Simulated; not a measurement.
Results of G0W0@HSE06 (plane waves, hard PAW, contour deformation) for solid iodine.

The same calculation (at the measured cell, 42.627 Å³/atom) with different numerical settings; throughout: k mesh 2×2×1:

```csv
run,response cutoff (eV),empty bands,quasiparticle gap on the mesh (eV),quasiparticle gap at Γ (eV),rough time
1,70,417,3.148,3.282,5 core-min
2,105,765,3.143,3.268,10 core-min
3,140,1178,3.139,3.258,30 core-min
4,175,1647,3.136,3.252,50 core-min
5,210,2165,3.132,3.246,100 core-min
```

In the column quasiparticle gap at Γ (eV) the first row differs from the last by +0.036 and the next to last by +0.006.

The last row is no converged limit: the k mesh stays fixed and is coarse. It can miss the band edges, so the gap on the mesh can lie well above the crystal's fundamental gap. The rows show only the effect of the response cutoff and the empty bands, raised together.

Spin–orbit coupling is not included.

Note: GW on a hybrid start was not checked against another program.

The program is a quantum-chemistry and plane-wave code.
